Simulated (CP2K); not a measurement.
**SiP2H6 (SMILES P[SiH2]P) at PM3**

Aim: the energy change on altering one bond length of SiP2H6 at PM3, from 2 runs. 

The calculation is run with CP2K 2026.2.

## Step 1: The structure to begin with

SiP2H6 has 9 atoms, charge 0, and is taken as a singlet. SMILES: `P[SiH2]P`. The coordinates come from a GFN2-xTB relaxation. This is one conformer, not always the lowest.

Bond lengths: P1–Si2 2.244 Å, Si2–P3 2.244 Å, P1–H4 1.384 Å, P1–H5 1.382 Å, Si2–H6 1.466 Å, Si2–H7 1.472 Å, P3–H8 1.384 Å, P3–H9 1.382 Å. Some angles: P1–Si2–P3 107.6°, P1–Si2–H6 107.2°, P1–Si2–H7 113.4°, P3–Si2–H6 107.2°, P3–Si2–H7 113.4°, Si2–P1–H4 95.6°, Si2–P1–H5 94.5°, Si2–P3–H8 95.6°, Si2–P3–H9 94.5°, H6–Si2–H7 107.7°.

## Step 2: Energy and gradient at PM3

The input, run.inp:

```
&FORCE_EVAL
 METHOD Quickstep
 &DFT
  &QS
   METHOD PM3
   EPS_DEFAULT 1.0E-10
   &SE
    &COULOMB
     CUTOFF [angstrom] 50
     RC_RANGE [angstrom] 0
    &END COULOMB
    &EXCHANGE
     CUTOFF [angstrom] 50
     RC_RANGE [angstrom] 0
    &END EXCHANGE
   &END SE
  &END QS
  &POISSON
   PERIODIC NONE
   POISSON_SOLVER ANALYTIC
  &END POISSON
  &SCF
   SCF_GUESS ATOMIC
   EPS_SCF 1.0E-07
   MAX_SCF 100
   ADDED_MOS 8
   &DIAGONALIZATION
    ALGORITHM STANDARD
   &END DIAGONALIZATION
   &MIXING
    METHOD DIRECT_P_MIXING
    ALPHA 0.4
   &END MIXING
  &END SCF
  &PRINT
   &MOMENTS
    PERIODIC F
    REFERENCE COM
    MAX_MOMENT 1
   &END MOMENTS
   &MO ON
    ENERGIES T
    OCCUPATION_NUMBERS T
    NDIGITS 6
    &EACH
     QS_SCF 0
    &END EACH
    ADD_LAST NUMERIC
   &END MO
   &HIRSHFELD OFF
   &END HIRSHFELD
  &END PRINT
 &END DFT
 &SUBSYS
  &CELL
   ABC 13.1 13.9 14.1
   PERIODIC NONE
  &END CELL
  &COORD
   P     -1.502380     0.734570    -1.096900
   Si     0.326950     0.527530     0.186000
   P     -0.051420    -1.137600     1.641770
   H     -1.271870    -0.406230    -1.846510
   H     -0.888480     1.547490    -2.030420
   H      0.453020     1.763800     0.964350
   H      1.568430     0.357860    -0.587280
   H      0.099720    -2.159820     0.720430
   H      1.266050    -1.227610     2.048550
  &END COORD
  &TOPOLOGY
   &CENTER_COORDINATES
   &END CENTER_COORDINATES
  &END TOPOLOGY
 &END SUBSYS
 &PRINT
  &FORCES ON
  &END FORCES
 &END PRINT
&END FORCE_EVAL
&GLOBAL
 PROJECT run
 RUN_TYPE ENERGY_FORCE
 PRINT_LEVEL MEDIUM
&END GLOBAL
```

The run is started by

```
$ OMP_NUM_THREADS=1 cp2k.psmp -i run.inp > run.out 2>&1
```

The log of the run:

```text
CP2K| version string:                                       CP2K version 2026.2
[...]
 GLOBAL| Method name                                                        CP2K
[...]
 GLOBAL| Run type                                                   ENERGY_FORCE
[...]
                             - Atoms:                                          9
[...]
                             - Spherical basis functions:                     18
[...]
 Number of electrons:                                                         20
[...]
     1 P_Mix/Diag. 0.40E+00    0.0     0.90049988       -11.2176003215 -1.12E+01
[...]
    19 DIIS/Diag.  0.22E-07    0.0     0.00000008       -14.9463402997 -4.97E-14
  *** SCF run converged in    19 steps ***
  Core-core repulsion energy [eV]:                            758.18583592920663
  Core Hamiltonian energy [eV]:                              -552.79476254860151
  Two-electron integral energy [eV]:                        -1224.20335305360163
  Electronic energy [eV]:                                   -1164.89643907540221
  Total energy [eV]:                                         -406.71060314619564
  Atomic reference energy [eV]:                               406.95691136200998
  Heat of formation [kcal/mol]:                                 5.68000284220207
[...]
 SE_DIPOLE| Moment [Debye]         -2.15738211       0.34663278       1.37488192
 SE_DIPOLE| Derivative [a.u.]       0.00000000       0.00000000       0.00000000
 ENERGY| Total FORCE_EVAL ( QS ) energy [hartree]            -14.946340299712539
 FORCES| Atomic forces [hartree/bohr]
 FORCES|   Atom     x               y               z               |f|
 FORCES|      1  9.79957678E-03 -9.21149417E-04 -1.78522745E-02   2.03858757E-02
 FORCES|      2 -7.02833372E-03  6.45663814E-04  4.16448099E-03   8.19495323E-03
 FORCES|      3  1.72439421E-02 -1.03161604E-02 -3.99390392E-03   2.04872637E-02
 FORCES|      4 -5.82141637E-03  4.38159203E-03  3.78598038E-03   8.21102215E-03
 FORCES|      5 -7.03414266E-03 -4.38762382E-04  3.78465481E-03   7.99970546E-03
 FORCES|      6  1.63054703E-03  4.97992022E-03  2.53647986E-03   5.82168525E-03
 FORCES|      7  3.03796023E-03 -7.60531665E-04 -2.14021711E-03   3.79317018E-03
 FORCES|      8 -4.54298868E-03  2.58012012E-03  6.36575408E-03   8.23520437E-03
 FORCES|      9 -7.28514468E-03 -1.50692287E-04  3.34904544E-03   8.01948543E-03
 FORCES| Sum     1.04083409E-17  3.12250226E-16  1.38777878E-16
 FORCES| Total atomic force                                       3.41859381E-16
[...]
```

Run time: 1.1 s. Hardware: 1 thread of Intel Xeon 6975P-C (Granite Rapids), shared host; peak memory 0.18 GiB.

## Step 3: The distorted shape, same level

The input, job.inp:

```
&GLOBAL
   PROJECT job
   RUN_TYPE ENERGY_FORCE
   PRINT_LEVEL MEDIUM
&END GLOBAL

&FORCE_EVAL
   METHOD QUICKSTEP
   &DFT
      # Quickstep
      &QS
         METHOD PM3
         EPS_DEFAULT 1.0E-10
         &SE
            &COULOMB
               CUTOFF [angstrom] 50
               RC_RANGE [angstrom] 0
            &END COULOMB
            &EXCHANGE
               CUTOFF [angstrom] 50
               RC_RANGE [angstrom] 0
            &END EXCHANGE
         &END SE
      &END QS
      # cluster boundary conditions
      &POISSON
         PERIODIC NONE
         POISSON_SOLVER ANALYTIC
      &END POISSON
      &SCF
         SCF_GUESS ATOMIC
         EPS_SCF 1.0E-07
         MAX_SCF 100
         ADDED_MOS 8
         &DIAGONALIZATION
            ALGORITHM STANDARD
         &END DIAGONALIZATION
         &MIXING
            METHOD DIRECT_P_MIXING
            ALPHA 0.4
         &END MIXING
      &END SCF
      &PRINT
         &MOMENTS
            PERIODIC F
            REFERENCE COM
            MAX_MOMENT 1
         &END MOMENTS
         &MO ON
            ENERGIES T
            OCCUPATION_NUMBERS T
            NDIGITS 6
            &EACH
               QS_SCF 0
            &END EACH
            ADD_LAST NUMERIC
         &END MO
         &HIRSHFELD OFF
         &END HIRSHFELD
      &END PRINT
   &END DFT
   # structure
   &SUBSYS
      &CELL
         ABC 13.8 13.9 14.1
         PERIODIC NONE
      &END CELL
      &COORD
         P     -2.247291     0.836375    -0.632918
         Si    -0.417961     0.629335     0.649982
         P     -0.796331    -1.035795     2.105752
         H     -2.016781    -0.304425    -1.382528
         H     -1.633391     1.649295    -1.566438
         H     -0.291891     1.865605     1.428332
         H      1.568430     0.357860    -0.587280
         H     -0.645191    -2.058015     1.184412
         H      0.521139    -1.125805     2.512532
      &END COORD
      &TOPOLOGY
         &CENTER_COORDINATES
         &END CENTER_COORDINATES
      &END TOPOLOGY
   &END SUBSYS
   # extra output
   &PRINT
      &FORCES ON
      &END FORCES
   &END PRINT
&END FORCE_EVAL
```

The run is started by

```
$ OMP_NUM_THREADS=1 cp2k.psmp -i job.inp -o job.out
```

The log of the run:

```text
CP2K| version string:                                       CP2K version 2026.2
[...]
 GLOBAL| Method name                                                        CP2K
[...]
 GLOBAL| Run type                                                   ENERGY_FORCE
[...]
                             - Atoms:                                          9
[...]
                             - Spherical basis functions:                     18
[...]
 Number of electrons:                                                         20
[...]
     1 P_Mix/Diag. 0.40E+00    0.0     0.89400127       -11.2677567865 -1.13E+01
[...]
    18 DIIS/Diag.  0.44E-07    0.0     0.00000010       -14.8516601825 -2.24E-13
  *** SCF run converged in    18 steps ***
  Core-core repulsion energy [eV]:                            741.69371171100192
  Core Hamiltonian energy [eV]:                              -551.05978552597810
  Two-electron integral energy [eV]:                        -1189.53630463566401
  Electronic energy [eV]:                                   -1145.82793784381010
  Total energy [eV]:                                         -404.13422613280818
  Atomic reference energy [eV]:                               406.95691136200998
  Heat of formation [kcal/mol]:                                65.09267289968247
[...]
 SE_DIPOLE| Moment [Debye]         -1.60511063       0.38110283       1.10641808
 SE_DIPOLE| Derivative [a.u.]       0.00000000       0.00000000       0.00000000
 ENERGY| Total FORCE_EVAL ( QS ) energy [hartree]            -14.851660182487816
 FORCES| Atomic forces [hartree/bohr]
 FORCES|   Atom     x               y               z               |f|
 FORCES|      1  1.44849004E-02 -1.67744600E-03 -1.73425894E-02   2.26581458E-02
 FORCES|      2  4.17713212E-02 -8.07312346E-03 -2.76387910E-02   5.07338286E-02
 FORCES|      3  1.98097966E-02 -8.32186996E-03 -7.49063080E-03   2.27550238E-02
 FORCES|      4 -6.33712253E-03  4.44848662E-03  3.80899573E-03   8.62882400E-03
 FORCES|      5 -7.50199609E-03 -2.57393192E-04  3.89258859E-03   8.45567517E-03
 FORCES|      6  4.01256882E-03  4.05641583E-03  6.43147380E-04   5.74185131E-03
 FORCES|      7 -5.37620766E-02  7.58905189E-03  3.36463159E-02   6.38751059E-02
 FORCES|      8 -4.88432347E-03  2.41496796E-03  6.72635557E-03   8.65635866E-03
 FORCES|      9 -7.59306840E-03 -1.79089698E-04  3.75460805E-03   8.47253459E-03
 FORCES| Sum     2.22044605E-16  1.31838984E-16 -1.80411242E-16
 FORCES| Total atomic force                                       3.15013556E-16
[...]
```

Wall time 1 s (1 thread of Intel Xeon 6975P-C (Granite Rapids), shared host); peak memory 0.18 GiB.

## Step 4: Outcome

Level: PM3.

| quantity | value |
| --- | --- |
| first shape: total energy | -14.94634 Eh |
| first shape: dipole moment | 2.58 D |
| first shape: HOMO energy | -8.80 eV |
| first shape: LUMO energy | -1.59 eV |
| first shape: HOMO–LUMO gap | 7.21 eV |
| first shape: heat of formation at this unrelaxed shape | 5.7 kcal/mol |
| first shape: largest force on an atom | 1.053 eV/Å |
| distorted shape: total energy | -14.85166 Eh |
| distorted shape: dipole moment | 1.99 D |
| distorted shape: HOMO energy | -8.60 eV |
| distorted shape: LUMO energy | -1.95 eV |
| distorted shape: HOMO–LUMO gap | 6.65 eV |
| distorted shape: heat of formation at this unrelaxed shape | 65.1 kcal/mol |
| distorted shape: largest force on an atom | 3.285 eV/Å |
| energy change with the Si2–H7 bond stretched from 1.472 to 2.356 Å | 2.576 eV |

One bond (distorted shape) is far stretched, which a spin-restricted single reference describes badly. With the Si2–H7 bond stretched from 1.472 to 2.356 Å the energy rises by 2.58 eV (249 kJ/mol). The first shape isn't relaxed at this level, so the change isn't measured from a minimum. A restricted reference can't describe the breaking bond well at this length. The largest force (first shape) is 1.05 eV/Å: the shape isn't a stationary point for this species at this level.
